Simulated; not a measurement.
**Rock-salt TiN: LO phonon frequency at L by level of theory**

No measured value is used here.

| level (code) | value (cm⁻¹) | cell (Å³/atom) |
|---|---|---|
| LDA | 626 | 9.08 |
| PBE | 586 | 9.58 |
| PBEsol | 609 | 9.29 |
| r²SCAN | ? | 9.48 |

Task: What belongs in the gaps?

Result: 
- r²SCAN, value (cm⁻¹): 604

Each level is taken at its own relaxed cell. Cutoffs differ between the levels. The program's density-functional and Hartree–Fock values are scalar-relativistic unless marked +SOC, with PAW data made under PBE.
